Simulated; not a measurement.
The Si1–H2 bond of SiH4 (SMILES [SiH4]) is stretched (multiplicity 1, the rest rigid).
Geometry at rest (charge 0, multiplicity 1):
```xyz
5

Si     0.00000     0.00000     0.00000
H     -0.18364    -1.14635    -0.91836
H     -0.73864     1.17247    -0.52051
H      1.44017     0.32787     0.09808
H     -0.51789    -0.35400     1.34078
```

Cores are frozen in the correlated methods.

The values were computed with an electronic-structure code.

Energies above the point at 1.480 Å (the B3LYP-D3(BJ) bond length), FCI/6-31G (kcal/mol): 8.13 at 1.332 Å; 1.71 at 1.628 Å; 78.94 at 4.737 Å.

### Question
Take the last value as the depth D of a Morse curve D(1 − e^(−a(R − R₀)))², fit a and R₀ to the two near points, and test it at 1.998 and 2.590 Å.

### Answer

With D = 78.9, both near points (counted from the curve's value at 1.480 Å) are met by a = 1.53 Å⁻¹ and R₀ = 1.516 Å, so k = 2Da² = 371 kcal/(mol Å²). The curve then gives 21.3 and 51.2 kcal/mol; the level itself gives 22.0 and 55.4, so Morse is off by -0.7 and -4.2.
